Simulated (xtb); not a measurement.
Someone meant to run GFN2-xTB run with xtb on C₂H₃O₂ (SMILES [CH2-]OC=O), charge -1, singlet, at the geometry of the source list, atoms displaced at random by about 0.06 Å a coordinate.

Input for xtb:
```
$ xtb mol.xyz --gfn 2 --chrg -1 --uhf 0 --ohess --alpb toleune --json

# file mol.xyz
7

C     -1.09109614     0.08104440     0.01741508
O     -0.77562571    -1.19301884    -0.02172024
O     -0.09404908     0.79939444    -0.04012848
H     -1.97574027     0.43141439    -0.01981533
C      1.19992230     0.34883886     0.00675324
H      1.44436502    -0.12318297     1.01116897
H      1.39542584    -0.17630621    -0.79209953
```

Output, abridged:

```
   ID    Z sym.   atoms
    1    6 C      1, 5
    2    8 O      2, 3
    3    1 H      4, 6, 7

           -------------------------------------------------
          |                Calculation Setup                |
           -------------------------------------------------

########################################################################
[ERROR] Program stopped due to fatal error
-2- Could not setup defaults
-1- solv_model_loadInternalParam: solvent: 'toleune' is not parametrized
########################################################################
```

Task: Why isn't this the intended calculation, and what should change?

Result: The solvent name is misspelt. The program stops before any SCF cycle: `-1- solv_model_loadInternalParam: solvent: 'toleune' is not parametrized`. Mend: a solvent from the ALPB list, or none as in the mended run.
```diff
-$ xtb mol.xyz --gfn 2 --chrg -1 --uhf 0 --ohess --alpb toleune --json
+$ xtb mol.xyz --gfn 2 --chrg -1 --uhf 0 --ohess --json
```
The mended run converges to -14.06996 Eh.
